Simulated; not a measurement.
Input file for the program: R-RI-MP2/aug-cc-pV(T+d)Z on CH4S (SMILES CS) with ghost functions, monomers drawn apart or pushed together. Files ending in .json are basis or fitting sets from the Basis Set Exchange.

Input:
```yaml
crystal:
  periodic: [false, false, false]
  atoms:
    - {symbol: C, position_ang: [0.83989855, 0.81620027, 4.65871385]}
    - {symbol: S, position_ang: [0.24707833, -0.81033892, 4.08654967]}
    - {symbol: H, position_ang: [0.15109374, 1.60837169, 4.37253797]}
    - {symbol: H, position_ang: [0.88699682, 0.76605097, 5.74520254]}
    - {symbol: H, position_ang: [1.83453539, 1.02995847, 4.27283833]}
    - {symbol: H, position_ang: [0.26335222, -0.53103254, 2.76943234]}
basis:
  gaussian:
    orbitals: aug-cc-pV_T+d_Z.json
    fitting: {mean_field: def2-universal-JKFIT, correlation: aug-cc-pVTZ-RIFIT.json}
    ghost_atoms:
      - {symbol: O, position_ang: [0.26080224, -0.08704100, 0.28512645]}
      - {symbol: H, position_ang: [0.83101260, -0.70921163, -0.17930911]}
      - {symbol: H, position_ang: [-0.61837091, -0.21400304, -0.08751087]}
magnetization: {spin_polarized: false}
correlation: {method: mp2, electrons: outside_noble_gas}
scf: {lower_state_search: off}
```

The log:

```
WARN dft: RAYON_NUM_THREADS=1 ignored (pool sized by the plan → 1); use --threads N
Functional definition: HF
these checks for a lower state are left out or cut short: stability, starts, cluster_reference, orbital_swaps, neighbouring_geometries, increment
integrals: 0.27 GiB planned
388 factors; integrals over basis functions are off by at most 1.3e0 eV
mean field: 0.45 GiB planned
mean field evaluation 1: about -11910.7720 eV, gradient 2.1e1 eV
mean field evaluation 2: about -11911.8467 eV, gradient 8.0e0 eV
mean field evaluation 4: about -11912.0419 eV, gradient 5.0e-1 eV
mean field -11912.04375756 eV, -437.7595338169 hartree, gradient 1.6e-6 eV, S^2 0.000000; 0 other end points of the search recorded, 0 dependent functions left out
6 core orbitals not correlated
635 factors; their error is unknown
reference -11912.04375756 eV, -437.7595338169 hartree; 7, 7 occupied and 272, 272 virtual orbitals, 635 factors
second order -10.09072867 eV of doubles, -0.00000000 eV of singles
Total energy: -11922.13448622 eV, -438.1303612557 hartree
Checks for a lower state left out: stability, starts, cluster_reference, orbital_swaps, neighbouring_geometries, increment
```

The run converged.

Cost: roughly 1.5 core-seconds.
